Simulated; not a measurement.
**Zinc-blende CdTe: elastic constant C12 by level of theory**

No measured value is used here.

| level (code) | value (GPa) | cell (Å³/atom) |
|---|---|---|
| LDA | 40.1 | 32.90 |
| PBE | [?] | 36.22 |
| PBEsol | 35.7 | 34.15 |
| r²SCAN | 34.7 | 35.25 |

Question: Complete the blanks.

Answer: 
- PBE, value (GPa): 29.7

Each level is taken at its own relaxed cell. Cutoffs differ between the levels. The program's density-functional and Hartree–Fock values are scalar-relativistic unless marked +SOC, with PAW data made under PBE.
